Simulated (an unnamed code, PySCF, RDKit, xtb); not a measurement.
# H3NSO2: from the formula to a structure, part 2 of 2

Given the formula H3NSO2 and nothing else, which arrangement of the atoms is the most stable in the gas at 1000 K, and what are its properties?

xtb, the unnamed code and PySCF; isolated molecules. Earlier steps stand in the parts before.

## (12) Density, orbitals and dipole (PBE0/def2-TZVPD)

Input file input.yaml:

```yaml
basis:
  gaussian:
    orbitals: def2-TZVPD
crystal:
  periodic: [false, false, false]
  atoms:
    - {symbol: "N", position_ang: [-1.258112, -0.963867, 0.015739]}
    - {symbol: O, position_ang: [-1.116392, 1.409175, 0.820840]}
    - {symbol: O, position_ang: [-2.855804, 0.678450, -0.946151]}
    - {symbol: S, position_ang: [-1.264682, 0.705719, -0.464016]}
    - {symbol: H, position_ang: [-0.526310, -1.099227, 0.707460]}
    - {symbol: H, position_ang: [-1.104422, -1.575407, -0.781878]}
    - {symbol: H, position_ang: [-3.369429, 0.236884, -0.247638]}
hamiltonian:
  xc: pbe0
output: {forces: true, orbitals: {seedname: orbitals}}
```

Run with:

```console
$ dft run input.yaml --threads 2 --pin off --max-ram 4350MiB --events-out events.jsonl --progress --plain --runs-dir runs
```

What it wrote, shortened:

```text
Warning: RAYON_NUM_THREADS=2 ignored (pool sized by the plan → 2); use --threads N
Functional definition: PBE0
  name "PBE0"
[...]
1015 factors; their error is unknown
[...]
mean field -16460.87253784 eV, -604.9259081856 hartree, gradient 1.8e-5 eV, S^2 0.000000; 0 other end points of the search recorded, 0 dependent functions left out
[...]
reference -16460.87257805 eV, -604.9259096631 hartree; 21, 21 occupied and 169, 169 virtual orbitals, 1015 factors
Total energy: -16460.87257805 eV, -604.9259096631 hartree
Atom 0 at    -1.258112    -0.963867     0.015739 Å, force     0.022137     0.686158    -0.161665 eV/Å
Atom 1 at    -1.116392     1.409175     0.820840 Å, force    -0.192811    -0.674698    -1.217265 eV/Å
Atom 2 at    -2.855804     0.678450    -0.946151 Å, force     1.017910     0.084849     0.366223 eV/Å
Atom 3 at    -1.264682     0.705719    -0.464016 Å, force    -0.939430    -0.273552     1.098123 eV/Å
Atom 4 at    -0.526310    -1.099227     0.707460 Å, force     0.001060     0.069739    -0.056573 eV/Å
Atom 5 at    -1.104422    -1.575407    -0.781878 Å, force    -0.001728     0.072170     0.017369 eV/Å
Atom 6 at    -3.369429     0.236884    -0.247638 Å, force     0.092862     0.035335    -0.046212 eV/Å
Dipole moment:     0.105073    -0.648385    -0.199859 e Å
```

Wall time 3.9 s (2 threads of Arm Neoverse V2, shared host).

## (13) Frequencies after a tight-binding relaxation (GFN2-xTB)

Input file start.xyz:

```xyz
7
c292a
N     -1.258112    -0.963867     0.015739
O     -1.116392     1.409175     0.820840
O     -2.855804     0.678450    -0.946151
S     -1.264682     0.705719    -0.464016
H     -0.526310    -1.099227     0.707460
H     -1.104422    -1.575407    -0.781878
H     -3.369429     0.236884    -0.247638
```

Run with:

```console
$ xtb start.xyz --gfn 2 --ohess tight
```

What it wrote, shortened:

```text
* xtb version 6.7.1
[...]
          :  # basis functions                  25          :
[...]
          :  # electrons                        26          :
[...]
          :  Hamiltonian                  GFN2-xTB          :
[...]
          :  net charge                          0          :
          :  unpaired electrons                  0          :
[...]
   *** convergence criteria satisfied after 11 iterations ***
[...]
   *** GEOMETRY OPTIMIZATION CONVERGED AFTER 13 ITERATIONS ***
[...]
   *** convergence criteria satisfied after 3 iterations ***
[...]
         ::                     SUMMARY                     ::
         :::::::::::::::::::::::::::::::::::::::::::::::::::::
         :: total energy             -15.823061103832 Eh    ::
         :: gradient norm              0.000187634629 Eh/a0 ::
         :: HOMO-LUMO gap              5.542878044393 eV    ::
         ::.................................................::
         :: SCC energy               -15.908523245356 Eh    ::
         :: -> isotropic ES            0.065446979575 Eh    ::
         :: -> anisotropic ES          0.001173134103 Eh    ::
         :: -> anisotropic XC          0.003145138707 Eh    ::
         :: -> dispersion             -0.003448970143 Eh    ::
         :: repulsion energy           0.085462141525 Eh    ::
         :: add. restraining           0.000000000000 Eh    ::
         :: total charge              -0.000000000000 e     ::
         :::::::::::::::::::::::::::::::::::::::::::::::::::::
[...]
        13        2.0000           -0.3993000             -10.8655 (HOMO)
        14                         -0.1956030              -5.3226 (LUMO)
[...]
     #   Z          covCN         q      C6AA      α(0)
     1   7          2.632    -0.424    31.060     8.277
     2   8          0.860    -0.531    24.471     6.632
     3   8          1.661    -0.512    23.145     6.495
     4  16          2.634     0.802   112.539    17.855
     5   1          0.861     0.178     1.226     1.735
     6   1          0.861     0.162     1.323     1.802
     7   1          0.811     0.325     0.648     1.264
[...]
          | TOTAL ENERGY              -15.823061103832 Eh   |
          | TOTAL ENTHALPY            -15.774421731092 Eh   |
          | TOTAL FREE ENERGY         -15.808871487739 Eh   |
          | GRADIENT NORM               0.000187597043 Eh/α |
[...]
```

## (14) Electronic excitations (TD-CAM-B3LYP/def2-SVPD)

An in-house driver calls PySCF's response routines at TD-CAM-B3LYP/def2-SVPD; it has no typed input.

What it wrote:

```text
coarse grid: 6720 points
cycle   1  E = -604.5557766846  dE =  7.792e-01  |g| = 9.837e-01  |ddm| = 3.149e+00
cycle   2  E = -604.2483676703  dE =  3.074e-01  |g| = 1.617e+00  |ddm| = 2.214e+00
cycle   3  E = -604.7431745358  dE = -4.948e-01  |g| = 2.184e-01  |ddm| = 1.347e+00
cycle   4  E = -604.7511416482  dE = -7.967e-03  |g| = 8.490e-02  |ddm| = 2.308e-01
cycle   5  E = -604.7524882796  dE = -1.347e-03  |g| = 1.564e-02  |ddm| = 8.126e-02
cycle   6  E = -604.7525280847  dE = -3.981e-05  |g| = 7.562e-03  |ddm| = 2.144e-02
cycle   7  E = -604.7525409588  dE = -1.287e-05  |g| = 1.028e-03  |ddm| = 7.433e-03
cycle   8  E = -604.7525414290  dE = -4.702e-07  |g| = 2.605e-04  |ddm| = 2.984e-03
final grid: 61272 points
cycle   9  E = -604.8269839451  dE = -1.412e-05  |g| = 2.392e-03  |ddm| = 1.719e-02
cycle  10  E = -604.8269831728  dE =  7.723e-07  |g| = 3.209e-03  |ddm| = 5.365e-03
cycle  11  E = -604.8269852567  dE = -2.084e-06  |g| = 3.149e-04  |ddm| = 2.828e-03
cycle  12  E = -604.8269852692  dE = -1.249e-08  |g| = 2.426e-04  |ddm| = 4.531e-04
cycle  13  E = -604.8269852805  dE = -1.134e-08  |g| = 6.095e-05  |ddm| = 2.309e-04
cycle  14  E = -604.8269852813  dE = -7.791e-10  |g| = 1.816e-05  |ddm| = 6.901e-05
converged SCF energy = -604.8269852813

Static polarisability (au): isotropic 40.400, principal 34.582 42.348 44.270

Singlet excitations
state   eV       nm        f      main configurations
  1   6.1602    201.3   0.05135   H->L 0.60, H->L+1 0.23, H->L+4 0.09
  2   6.8831    180.1   0.03126   H->L+1 0.50, H->L 0.22, H->L+2 0.09
  3   7.0499    175.9   0.00653   H->L+2 0.57, H-1->L 0.13
  4   7.4319    166.8   0.03057   H-1->L 0.53, H->L+2 0.12, H-2->L 0.09
  5   7.7909    159.1   0.12424   H->L+3 0.80
  6   7.9434    156.1   0.02712   H-2->L 0.23, H-2->L+1 0.19, H-1->L+1 0.19
  7   8.1137    152.8   0.05054   H->L+4 0.38, H-1->L+1 0.27, H->L+1 0.11
  8   8.1837    151.5   0.00338   H-1->L+2 0.53, H-2->L+1 0.12, H-1->L+5 0.10

Triplet excitations (Tamm-Dancoff, eV): 5.1008 6.0328 6.5038
```

The roots found:

| excited state | energy (eV) | strength |
| --- | --- | --- |
| 1 | 6.160 | 0.0513 |
| 2 | 6.883 | 0.0313 |
| 3 | 7.050 | 0.0065 |
| 4 | 7.432 | 0.0306 |
| 5 | 7.791 | 0.1242 |
| 6 | 7.943 | 0.0271 |
| 7 | 8.114 | 0.0505 |
| 8 | 8.184 | 0.0034 |

## (15) NMR shieldings (GIAO PBE0/pcSseg-1)

An in-house driver calls PySCF's response routines at GIAO PBE0/pcSseg-1; it has no typed input.

What it wrote:

```text
coarse grid: 6720 points
cycle   1  E = -604.5102706066  dE =  8.133e-01  |g| = 1.021e+00  |ddm| = 2.643e+00
cycle   2  E = -603.8763347814  dE =  6.339e-01  |g| = 2.050e+00  |ddm| = 2.354e+00
cycle   3  E = -604.6756013693  dE = -7.993e-01  |g| = 3.857e-01  |ddm| = 1.896e+00
cycle   4  E = -604.7025225155  dE = -2.692e-02  |g| = 1.143e-01  |ddm| = 3.391e-01
cycle   5  E = -604.7047390982  dE = -2.217e-03  |g| = 2.797e-02  |ddm| = 8.774e-02
cycle   6  E = -604.7048678031  dE = -1.287e-04  |g| = 1.222e-02  |ddm| = 2.537e-02
cycle   7  E = -604.7048981594  dE = -3.036e-05  |g| = 2.025e-03  |ddm| = 9.634e-03
cycle   8  E = -604.7048990668  dE = -9.074e-07  |g| = 4.012e-04  |ddm| = 2.343e-03
final grid: 61272 points
cycle   9  E = -604.7472943727  dE = -1.099e-05  |g| = 9.267e-03  |ddm| = 1.514e-02
cycle  10  E = -604.7472597979  dE =  3.457e-05  |g| = 1.606e-02  |ddm| = 1.689e-02
cycle  11  E = -604.7473099622  dE = -5.016e-05  |g| = 1.471e-03  |ddm| = 1.181e-02
cycle  12  E = -604.7473103308  dE = -3.686e-07  |g| = 4.800e-04  |ddm| = 1.317e-03
cycle  13  E = -604.7473103727  dE = -4.197e-08  |g| = 9.477e-05  |ddm| = 3.830e-04
cycle  14  E = -604.7473103743  dE = -1.547e-09  |g| = 3.928e-05  |ddm| = 9.530e-05
cycle  15  E = -604.7473103746  dE = -3.096e-10  |g| = 8.385e-06  |ddm| = 2.953e-05
converged SCF energy = -604.7473103746

GIAO shielding tensors (ppm)
atom      isotropic    diamagn.    paramagn.     s11        s22        s33       span
  0 N      139.546     322.082    -182.536     59.597    111.909    247.133    187.536
  1 O       81.390     398.327    -316.937    -94.326     62.927    275.571    369.897
  2 O      116.366     393.558    -277.192      0.201     95.053    253.842    253.641
  3 S        8.582    1049.377   -1040.795   -202.363     15.466    212.643    415.006
  4 H       28.780      32.904      -4.125     24.139     25.823     36.378     12.240
  5 H       28.151      31.768      -3.617     23.636     25.323     35.495     11.859
  6 H       27.448      29.888      -2.440     23.478     24.966     33.899     10.422
```

Isotropic shieldings, averaged over atoms that the bond graph makes equivalent (absolute, not shifts):

| atoms | shielding (ppm) |
| --- | --- |
| N1 | 139.5 |
| O2 | 81.4 |
| O3 | 116.4 |
| S4 | 8.6 |
| H5, H6 | 28.47 |
| H7 | 27.45 |

## (16) The cation at the same geometry (PBE0/def2-TZVPD)

Input file input.yaml:

```yaml
crystal:
  periodic: [false, false, false]
  atoms:
    - symbol: "N"
      position_ang: [-1.258112, -0.963867, 0.015739]
    - symbol: O
      position_ang: [-1.116392, 1.409175, 0.820840]
    - symbol: O
      position_ang: [-2.855804, 0.678450, -0.946151]
    - symbol: S
      position_ang: [-1.264682, 0.705719, -0.464016]
    - symbol: H
      position_ang: [-0.526310, -1.099227, 0.707460]
    - symbol: H
      position_ang: [-1.104422, -1.575407, -0.781878]
    - symbol: H
      position_ang: [-3.369429, 0.236884, -0.247638]
basis:
  gaussian: {orbitals: def2-TZVPD}
total_charge: 1
magnetization: {spin_polarized: true, initial_magnetization: 1}
hamiltonian: {xc: {name: PBE0}}
```

Run with:

```console
$ dft run input.yaml --threads 2 --pin off --max-ram 4350MiB --events-out events.jsonl --progress --plain --runs-dir runs
```

What it wrote:

```text
Warning: RAYON_NUM_THREADS=2 ignored (pool sized by the plan → 2); use --threads N
[... 2 set-up lines as earlier in the session ...]
  parameter a = 0.25
  parameter kappa = 0.804
  parameter beta = 0.06672455060314922
  exchange = (1 - a)*pbe_x(kappa = kappa, mu = beta*pi^2/3) + a*exact_x
  correlation = pbe_c(beta = beta)
1015 factors; their error is unknown
mean field evaluation 1: about -16432.4591 eV, gradient 7.4e1 eV
mean field evaluation 2: about -16380.1192 eV, gradient 1.4e2 eV
mean field evaluation 4: about -16448.5368 eV, gradient 2.4e1 eV
mean field evaluation 8: about -16450.7727 eV, gradient 4.7e-1 eV
mean field evaluation 16: about -16450.8157 eV, gradient 7.8e-3 eV
mean field evaluation 32: about -16449.8003 eV, gradient 8.8e0 eV
mean field -16450.81568017 eV, -604.5563254830 hartree, gradient 1.1e-5 eV, S^2 0.768142; 2 other end points of the search recorded, 0 dependent functions left out
reference -16450.81571455 eV, -604.5563267464 hartree; 21, 20 occupied and 169, 170 virtual orbitals, 1015 factors
Total energy: -16450.81571455 eV, -604.5563267464 hartree
```

Run time: 8.4 s. Hardware: 2 threads of Arm Neoverse V2, shared host; peak memory 0.49 GiB.

Difference from the parent: 10.06 eV.

## (17) The anion at the same geometry (PBE0/def2-TZVPD)

Edit input.yaml of step 16 so:

```diff
@@ -18,5 +18,11 @@
 basis:
-  gaussian: {orbitals: def2-TZVPD}
-total_charge: 1
-magnetization: {spin_polarized: true, initial_magnetization: 1}
-hamiltonian: {xc: {name: PBE0}}
+  gaussian:
+    orbitals: def2-TZVPD
+total_charge: -1
+magnetization:
+  spin_polarized: true
+  initial_magnetization: 1
+hamiltonian:
+  xc: pbe0
+scf:
+  lower_state_search: off
```

Run with:

```console
$ dft run input.yaml --threads 2 --pin off --max-ram 4350MiB --events-out events.jsonl --progress --plain --runs-dir runs
```

What it wrote, shortened:

```text
Warning: RAYON_NUM_THREADS=2 ignored (pool sized by the plan → 2); use --threads N
[... 2 set-up lines as earlier in the session ...]
[...]
1015 factors; their error is unknown
[...]
mean field -16460.04725913 eV, -604.8955797524 hartree, gradient 9.0e-6 eV, S^2 0.750581; 0 other end points of the search recorded, 0 dependent functions left out
reference -16460.04729738 eV, -604.8955811579 hartree; 22, 21 occupied and 168, 169 virtual orbitals, 1015 factors
Total energy: -16460.04729738 eV, -604.8955811579 hartree
Checks for a lower state left out: stability, starts, cluster_reference, orbital_swaps, neighbouring_geometries, increment
```

Wall time 6 s (2 threads of Arm Neoverse V2, shared host).

Parent less the species with the added electron: -0.83 eV. The extra electron isn't bound at this geometry, so the number measures the basis, not the molecule.

## (18) The triplet at the same geometry (PBE0/def2-TZVPD)

Edit input.yaml of step 17 so:

```diff
@@ -3,3 +3,3 @@
   atoms:
-    - symbol: "N"
+    - symbol: N
       position_ang: [-1.258112, -0.963867, 0.015739]
@@ -18,11 +18,4 @@
 basis:
-  gaussian:
-    orbitals: def2-TZVPD
-total_charge: -1
-magnetization:
-  spin_polarized: true
-  initial_magnetization: 1
-hamiltonian:
-  xc: pbe0
-scf:
-  lower_state_search: off
+  gaussian: {orbitals: def2-TZVPD}
+hamiltonian: {xc: {name: PBE0}}
+magnetization: {spin_polarized: true, initial_magnetization: 2}
```

Run with:

```console
$ dft run input.yaml --threads 2 --pin off --max-ram 4350MiB --events-out events.jsonl --progress --plain --runs-dir runs
```

What it wrote, shortened:

```text
Warning: RAYON_NUM_THREADS=2 ignored (pool sized by the plan → 2); use --threads N
[... 7 set-up lines as earlier in the session ...]
1015 factors; their error is unknown
mean field evaluation 1: about -16446.0614 eV, gradient 5.4e1 eV
mean field evaluation 2: about -16425.6697 eV, gradient 9.1e1 eV
mean field evaluation 4: about -16455.5742 eV, gradient 9.7e0 eV
mean field evaluation 8: about -16455.9266 eV, gradient 2.2e-1 eV
mean field evaluation 16: about -16455.9687 eV, gradient 5.8e-3 eV
mean field evaluation 32: about -16455.9593 eV, gradient 1.2e0 eV
mean field -16455.96873705 eV, -604.7456968302 hartree, gradient 2.7e-5 eV, S^2 2.011907; 4 other end points of the search recorded, 0 dependent functions left out
reference -16455.96879447 eV, -604.7456989404 hartree; 22, 20 occupied and 168, 170 virtual orbitals, 1015 factors
Total energy: -16455.96879447 eV, -604.7456989404 hartree
```

Wall time 9.3 s (2 threads of Arm Neoverse V2, shared host); peak memory 0.5 GiB.

It lies 4.90 eV above the singlet.

## (19) Stability of the closed-shell solution (PBE0/def2-SVP)

Input file input.xyz:

```xyz
7
H3NO2S
N     -1.258112    -0.963867     0.015739
O     -1.116392     1.409175     0.820840
O     -2.855804     0.678450    -0.946151
S     -1.264682     0.705719    -0.464016
H     -0.526310    -1.099227     0.707460
H     -1.104422    -1.575407    -0.781878
H     -3.369429     0.236884    -0.247638
```

Input file run.py:

```python
# N[S@](=O)O
from pyscf import gto, dft

mol = gto.Mole()
mol.atom = 'input.xyz'
mol.max_memory = 3100
mol.verbose = 3
mol.spin = 0
mol.basis = 'def2-svp'
mol.build()

calc0 = dft.RKS(mol, xc='pbe0')
calc0 = calc0.density_fit(auxbasis='def2-universal-jkfit')
calc0.grids.level = 3
calc0.max_cycle = 100
calc0.kernel()
if not calc0.converged:
    calc0 = calc0.newton().run(calc0.mo_coeff, calc0.mo_occ)

energy = calc0.e_tot
print(f'total energy: {energy:.8f} hartree')
mo_i, mo_e, stable_i, stable_e = calc0.stability(internal=True, external=True, return_status=True)
print('stable: internal', stable_i, 'external', stable_e)
```

Run with:

```console
$ OMP_NUM_THREADS=2 python run.py
```

What it wrote:

```text
converged SCF energy = -604.493982904989
total energy: -604.49398290 hartree
<class 'pyscf.df.df_jk.DFRKS'> wavefunction is stable in the internal stability analysis
<class 'pyscf.df.df_jk.DFRKS'> wavefunction is stable in the real -> complex stability analysis
<class 'pyscf.df.df_jk.DFRKS'> wavefunction is stable in the RHF/RKS -> UHF/UKS stability analysis
stable: internal True external True
```

## (20) Outcome

This closing draws on all 2 parts.

| quantity | value |
| --- | --- |
| lowest structure found | N[S@](=O)O, singlet, C1 |
| next finalist | N[SH](=O)=O, singlet, 9.0 kcal/mol higher in G |
| share at equilibrium, among the finalists | 98.9 % |
| funnel | 35 starts, 29 minima at GFN2-xTB, 8 screening runs, 3 relaxed, 3 ranked |
| harmonic wavenumbers, lowest and highest (B3LYP-D3(BJ)/6-311G**) | 203 and 3695 cm⁻¹ |
| rotational constants, same geometry | 0.2654, 0.25, 0.1535 cm⁻¹ |
| dipole moment (PBE0/def2-TZVPD) | 3.30 D |
| HOMO energy (PBE0/def2-TZVPD) | -7.76 eV |
| LUMO energy (PBE0/def2-TZVPD) | -0.32 eV |
| HOMO–LUMO gap (PBE0/def2-TZVPD) | 7.44 eV |
| lowest excitation (TD-CAM-B3LYP/def2-SVPD) | 6.16 eV (f = 0.051) |
| strongest of the states computed, same level | 7.79 eV (f = 0.124) |
| lowest triplet excitation, same level, Tamm-Dancoff | 5.10 eV |
| vertical ionisation energy | 10.06 eV |
| vertical electron affinity | -0.83 eV (unbound: the value depends on the basis) |
| vertical triplet less singlet | +4.90 eV |

The lowest structure found is `N[S@](=O)O`. The margin of 9.0 kcal/mol over the next finalist is beyond the usual error of the last level; it says nothing of structures that weren't ranked. GFN2-xTB, r2SCAN-D4/def2-SVP, B3LYP-D3(BJ)/6-311G**, HF/def2-TZVP and MP2/def2-TZVP already put its bonding pattern lowest among the structures in one piece; HF/STO-3G favours the singlet ONSO (c054a, not a finalist). The search is not exhaustive (a finite list of starts, one conformer a finalist), so a lower isomer can't be ruled out. Patterns outside the rules of the enumeration were met only by chance.
